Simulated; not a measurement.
Level of theory: BLYP/cc-pVTZ // B3LYP-D3(BJ)/def2-TZVP.

Input:
```yaml
crystal:
  periodic: [false, false, false]
  atoms:
    - { symbol: C, position_ang: [-0.027445, -0.000643, 0.00328] }
    - { symbol: O, position_ang: [1.25651, 0.029422, -0.150189] }
    - { symbol: H, position_ang: [-0.281396, -0.2063, 1.083722] }
    - { symbol: H, position_ang: [-0.474451, 0.991497, -0.296719] }
    - { symbol: H, position_ang: [-0.473219, -0.813976, -0.640094] }
basis:
  gaussian: { orbitals: cc-pVTZ }
hamiltonian:
  xc: blyp
total_charge: 1
magnetization:
  spin_polarized: true
  initial_magnetization: 2
```

Output:

```
WARN dft: RAYON_NUM_THREADS=2 ignored (pool sized by the plan → 2); use --threads N
Functional definition: BLYP
511 factors; their error is unknown
mean field evaluation 1: about -3110.9229 eV, gradient 5.0e1 eV
mean field evaluation 2: about -3095.1989 eV, gradient 7.6e1 eV
mean field evaluation 4: about -3120.4718 eV, gradient 8.6e0 eV
mean field evaluation 8: about -3120.7353 eV, gradient 2.0e-1 eV
mean field evaluation 16: about -3120.7354 eV, gradient 1.7e-5 eV
mean field -3120.73536831 eV, -114.6849094751 hartree, gradient 1.7e-5 eV, S^2 2.006381; 0 other end points of the search recorded, 0 dependent functions left out
reference -3120.73559008 eV, -114.6849176250 hartree; 9, 7 occupied and 93, 95 virtual orbitals, 511 factors
Total energy: -3120.73559008 eV, -114.6849176250 hartree
```
